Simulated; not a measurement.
Reaction: C2H5N (SMILES N1CC1) → C2H4N (SMILES [CH]1CN1, doublet) + H (doublet) (the C-H bond breaks)
Each species at its own B3LYP-D3(BJ)/def2-TZVP minimum.

Total energies in hartree. UHF or UKS for unpaired electrons; spin-orbit terms are left out. Correlated methods leave the cores frozen. No relativity. For partners of very few electrons the exact lower level stands in for a higher one.

```csv
species,HF/cc-pVTZ,CCSD(T)/cc-pVTZ,HF/cc-pVQZ,CCSD(T)/cc-pVQZ,CCSD(T)/cc-pVDZ,CCSDT(Q)/cc-pVDZ
1: C2H5N (SMILES N1CC1),-133.08993,-133.68935,-133.09931,-133.73008,-133.54656,-133.54816
"2: C2H4N (SMILES N1[CH]C1, doublet)",-132.44916,-133.01189,-132.45850,-133.05161,-132.87527,-132.87709
3: H (doublet),-0.49981,-0.49981,-0.49995,-0.49995,-0.49928,-0.49928
```

Problem. Work out the bond dissociation energy (electronic) in kcal/mol: take Hartree-Fock from cc-pVQZ, extrapolate the CCSD(T) correlation energy as X^-3 (X = 3, 4), and add CCSDT(Q) - CCSD(T) in cc-pVDZ. 1 hartree = 627.51 kcal/mol.

Solution. 
Species 1: correlation (64·(-0.63077) - 27·(-0.59942))/37 = -0.65365; step -0.00160; E1 = -133.09931 + (-0.65365) + (-0.00160) = -133.75456
Species 2: correlation (64·(-0.59311) - 27·(-0.56273))/37 = -0.61528; step -0.00182; E2 = -132.45850 + (-0.61528) + (-0.00182) = -133.07560
Species 3: correlation (64·(0.00000) - 27·(0.00000))/37 = 0.00000; step +0.00000; E3 = -0.49995 + (0.00000) + (+0.00000) = -0.49995
-1·E1 +1·E2 +1·E3 = 0.17901 hartree = 112.3 kcal/mol.
